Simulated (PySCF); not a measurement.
Structure problem from calculated spectra and properties.

Formula: C3H3N.

* Dipole: 3.39 D [PBE0/pcSseg-1]
* NMR, other nuclei: isotropic shieldings of nuclei other than C and H, by class: 63 (1 N) ppm [GIAO PBE0/pcSseg-1]
* 13C NMR: chemical shifts (computed TMS as zero) by class: 196.6 (1 C), 129.2 (1 C), 126.2 (1 C) ppm [GIAO PBE0/pcSseg-1]
* Rotational structure: rotational constants A, B, C: 51.492, 5.525, 4.989 GHz [GFN2-xTB]
* Couplings: largest of the computed one-bond spin–spin couplings (means over like bonds): 13C–1H +187.6, 13C–1H +171.0, 13C–1H +169.1, 13C–13C +91.2, 15N–13C -23.6, 15N–13C -11.8 Hz [B3LYP/pcJ-1]
* 1H NMR: chemical shifts (computed TMS as zero) by class: 6.11 (1 H), 6.00 (1 H), 5.66 (1 H) ppm [GIAO PBE0/pcSseg-1]

The electronic properties come from PySCF, for the isolated species, density fitting. Levels stand in brackets. Isolated species at its GFN2-xTB geometry, gas phase. NMR classes are plain means over equivalent atoms (diastereotopic ones count apart unless rotation or inversion swaps them), as if these changed places fast.

Task: Propose a structure and show how it fits.

Result: Numbering: `[C-:1]#[N+:2][CH:3]=[CH2:4]`. 3 carbons fall into 3 classes; from least to most shielded: isocyanide carbon [C1] (196.6 ppm), terminal =CH2 carbon [C4] (129.2 ppm), vinylic carbon bearing nitrogen [C3] (126.2 ppm). Hydrogen classes from least to most shielded: 1 H on a vinylic carbon bearing nitrogen, C3 (6.11 ppm), 1 H on a terminal =CH2 carbon, C4 (6.00 ppm), 1 H on a terminal =CH2 carbon, C4 (5.66 ppm). The other shieldings belong to: 63 ppm, isocyanide nitrogen [N2]. The couplings run between: +187.6 Hz, vinylic carbon bearing nitrogen [C3] and its hydrogen; +171.0 Hz, terminal =CH2 carbon [C4] and its hydrogen; +169.1 Hz, terminal =CH2 carbon [C4] and its hydrogen; +91.2 Hz, vinylic carbon bearing nitrogen [C3] and terminal =CH2 carbon [C4]; -23.6 Hz, isocyanide nitrogen [N2] and vinylic carbon bearing nitrogen [C3]; -11.8 Hz, isocyanide nitrogen [N2] and isocyanide carbon [C1]. The optimised geometry has point group Cs and is an asymmetric top. Structure: `[C-]#[N+]C=C`. Computed isomers that give other values at the same levels: `C=CC#N` (13C chemical shifts (computed TMS as zero) by class: 146.5 (1 C), 122.2 (1 C), 115.7 (1 C) ppm). The assignments are read from this structure; whether some other isomer fits the data as well wasn't checked.

Wall-clock times with 7 atoms in the input: PBE0/pcSseg-1 NMR shielding (2 runs), 3.4 to 4 s each; B3LYP/pcJ-1 indirect spin-spin coupling, 6.2 s. They ran on one thread (processor not recorded). This isn't a like-for-like benchmark.
